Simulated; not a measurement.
Nudged elastic band run: AlCl2H2

The input (input.yaml):

```yaml
crystal:
  periodic: [false, false, false]
  atoms:
    - { symbol: Al, position_ang: [0.0, -0.150856, 0.715286] }
    - { symbol: Cl, position_ang: [0.0, 1.740341, 2.020474] }
    - { symbol: H, position_ang: [1.421369, -0.382454, 0.04639] }
    - { symbol: H, position_ang: [-1.421369, -0.382454, 0.04639] }
    - { symbol: Cl, position_ang: [0.0, -0.824577, 2.91146] }
magnetization:
  spin_polarized: true
  initial_magnetization: 1
basis:
  gaussian: { orbitals: def2-SVP }
hamiltonian:
  xc: pbe
  dispersion: d4
neb:
  order_check: false
  images: 5
  f_tol: 0.05
  max_iterations: 53
  final_atoms:
    - { symbol: Al, position_ang: [0.0, -0.01583239, 0.01184451] }
    - { symbol: Cl, position_ang: [0.0, 0.01392063, 2.14696521] }
    - { symbol: H, position_ang: [1.423712, -0.02564784, -0.69252711] }
    - { symbol: H, position_ang: [-1.423712, -0.02564784, -0.69252711] }
    - { symbol: Cl, position_ang: [0.0, 0.05320744, 4.96624449] }
  initial_path:
    images:
      - { positions_ang: [[0.0, -0.150856, 0.715286], [0.0, 1.740341, 2.020474], [1.421369, -0.382454, 0.04639], [-1.421369, -0.382454, 0.04639], [0.0, -0.824577, 2.91146]] }
      - { positions_ang: [[0.0, -0.12948304, 0.47795113], [0.0, 1.19377374, 2.17238022], [1.39791267, -0.30352599, -0.22723636], [-1.39791267, -0.30352599, -0.22723636], [0.0, -0.45723872, 3.54414137]] }
      - { positions_ang: [[0.0, -0.10811007, 0.24061627], [0.0, 0.64720648, 2.32428644], [1.37445633, -0.22459799, -0.50086272], [-1.37445633, -0.22459799, -0.50086272], [0.0, -0.08990043, 4.17682273]] }
      - { positions_ang: [[0.0, -0.08673711, 0.0032814], [0.0, 0.10063922, 2.47619266], [1.351, -0.14566998, -0.77448908], [-1.351, -0.14566998, -0.77448908], [0.0, 0.27743785, 4.8095041]] }
      - { positions_ang: [[0.0, -0.0631022, 0.00613577], [0.0, 0.07173302, 2.36645018], [1.37523733, -0.1056626, -0.74716842], [-1.37523733, -0.1056626, -0.74716842], [0.0, 0.20269438, 4.86175089]] }
      - { positions_ang: [[0.0, -0.03946729, 0.00899014], [0.0, 0.04282683, 2.2567077], [1.39947467, -0.06565522, -0.71984776], [-1.39947467, -0.06565522, -0.71984776], [0.0, 0.12795091, 4.91399769]] }
      - { positions_ang: [[0.0, -0.01583239, 0.01184451], [0.0, 0.01392063, 2.14696521], [1.423712, -0.02564784, -0.69252711], [-1.423712, -0.02564784, -0.69252711], [0.0, 0.05320744, 4.96624449]] }
```

Launched with:

```bash
$ dft run input.yaml --threads 1 --pin off --max-ram 2048MiB --backend cpu --events-out ev --progress --plain --runs-dir out
```

Output, in part (warnings, iteration lines, the closing report on the highest movable image, with atoms numbered from 0):

```
NEB end point (image 0): max|allowed force component| = 1.093e-2 eV/Å (the criterion of neb.relax_end_points is 1.000e-2)
NEB end point (image 6): max|allowed force component| = 4.974e-3 eV/Å (the criterion of neb.relax_end_points is 1.000e-2)
NEB iter   1: max|band force component| = 6.266e0 eV/Å  barrier→ = 2.8702 eV  barrier← = 1.6188 eV  Δτ_max = 0.2000 Å  (1033 SCF iters)
NEB iter   2: max|band force component| = 3.439e0 eV/Å  barrier→ = 1.7664 eV  barrier← = 0.5150 eV  Δτ_max = 0.1981 Å  (165 SCF iters)
NEB iter   3: max|band force component| = 3.013e0 eV/Å  barrier→ = 1.5952 eV  barrier← = 0.3438 eV  Δτ_max = 0.1944 Å  (159 SCF iters)
NEB iter   4: max|band force component| = 2.733e0 eV/Å  barrier→ = 1.6035 eV  barrier← = 0.3521 eV  Δτ_max = 0.1927 Å  (155 SCF iters)
NEB iter   5: max|band force component| = 1.986e0 eV/Å  barrier→ = 1.4965 eV  barrier← = 0.2451 eV  Δτ_max = 0.1909 Å  (160 SCF iters)
NEB iter   6: max|band force component| = 1.350e0 eV/Å  barrier→ = 1.2944 eV  barrier← = 0.0431 eV  Δτ_max = 0.1917 Å  (163 SCF iters)
NEB iter   7: max|band force component| = 4.314e-1 eV/Å  barrier→ = 1.2136 eV  barrier← = -0.0378 eV  CI = image 5  Δτ_max = 0.2000 Å  (161 SCF iters)
NEB iter   8: max|band force component| = 2.010e-1 eV/Å  barrier→ = 1.2396 eV  barrier← = -0.0118 eV  CI = image 5  Δτ_max = 0.1149 Å  (173 SCF iters)
NEB iter   9: max|band force component| = 1.236e-1 eV/Å  barrier→ = 1.2481 eV  barrier← = -0.0033 eV  CI = image 5  Δτ_max = 0.0640 Å  (169 SCF iters)
NEB iter  10: max|band force component| = 9.333e-2 eV/Å  barrier→ = 1.2505 eV  barrier← = -0.0009 eV  CI = image 5  Δτ_max = 0.0350 Å  (169 SCF iters)
NEB iter  11: max|band force component| = 1.051e-1 eV/Å  barrier→ = 1.2513 eV  barrier← = -0.0001 eV  CI = image 5  Δτ_max = 0.0104 Å  (164 SCF iters)
NEB iter  12: max|band force component| = 3.617e-2 eV/Å  barrier→ = 1.2512 eV  barrier← = -0.0002 eV  CI = image 5  Δτ_max = 0.0000 Å  (1079 SCF iters)
Total energy: -31650.25117170 eV, -1163.1252772491 hartree
Atom 0 at    -0.000000    -0.039591     0.011377 Å, force    -0.000000     0.009542     0.035729 eV/Å
Atom 1 at    -0.000000     0.067522     2.146446 Å, force     0.000000     0.007462    -0.027335 eV/Å
Atom 2 at     1.423370    -0.068116    -0.692400 Å, force     0.004578    -0.005699    -0.000963 eV/Å
Atom 3 at    -1.423370    -0.068116    -0.692400 Å, force    -0.004578    -0.005699    -0.000963 eV/Å
Atom 4 at    -0.000000     0.108300     4.966977 Å, force    -0.000000    -0.005606    -0.006468 eV/Å
Dipole moment:     0.000000    -0.026357    -0.625026 e Å
```

It converged. The highest image is an end point: on this band no image between the ends rises above it. A vibrational analysis next to that end finds imaginary modes (79i, 55i cm⁻¹), so it isn't a minimum.

Final band (atoms are numbered from 1 in the order of the input):

```tsv
image	path coordinate (Å)	energy (kcal/mol)	Al1–Cl5 (Å)
0	0.00	0.0	2.30
1	0.66	13.6	2.97
2	1.32	22.3	3.69
3	1.98	25.3	4.28
4	2.64	27.5	4.73
5	3.30	28.9	4.96
6	3.34	28.9	4.95
```

Run time: 3.5 min on 1 thread of Arm Neoverse V2, with other jobs on the host, peak memory 0.14 GiB.
